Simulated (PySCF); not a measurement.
Compound: 2-methylaziridine, C₃H₇N.
Z-matrix (Å and degrees, PBE0-D3(BJ)/def2-SVP geometry), rows numbered from 1:
```
C 
C   1  1.5032
C   2  1.4790  1  120.68
N   2  1.4540  1  120.63  3   -70.51
H   1  1.1022  2  111.01  3    28.49
H   1  1.1014  2  111.26  3   -91.49
H   1  1.1018  2  111.11  3   148.58
H   2  1.0980  1  114.39  3   149.20
H   3  1.0955  2  120.65  4  -103.49
H   3  1.0970  2  117.25  4   109.25
H   4  1.0201  2  110.06  3  -102.64
```

The computed photoelectron lines, unassigned: C 1s: 290.98 (area 1), 291.29 (area 1), 291.44 (area 1) eV; N 1s: 404.88 eV.

The calculation used PySCF, delta-SCF UKS SCAN, pcX-2 on the ionised atom, pcseg-1 elsewhere, spin-free X2C. Isolated species at its PBE0-D3(BJ)/def2-SVP geometry, gas phase.

**Question.** Assign the C 1s lines to atoms.

**Answer.** 290.98 eV: C1 (methyl carbon); 291.29 eV: C3 (sp3 carbon bound to nitrogen); 291.44 eV: C2 (sp3 carbon bound to nitrogen). The listed C 1s values span 0.46 eV, from C1 (bonded to C and 3 H) to C2 (bonded to N, 2 C and H). Summing the Pauling electronegativity differences to the bonded atoms, each weighted by its formal bond order, gives -1.05 for the lowest site and +0.14 for the highest; no listed site has a larger sum than the highest.

Bonded neighbours of each site: C1: C and 3 H; C2: N, 2 C and H; C3: N, C and 2 H; N4: 2 C and H.

**Question.** Express the binding energy of C 1s of C2 in atomic units and per mole.

**Answer.** 291.44 eV = 10.7102 Eh = 28120 kJ/mol.

The PySCF run behind this (11 atoms in its input) took 26 s of wall time on one thread (processor not recorded).
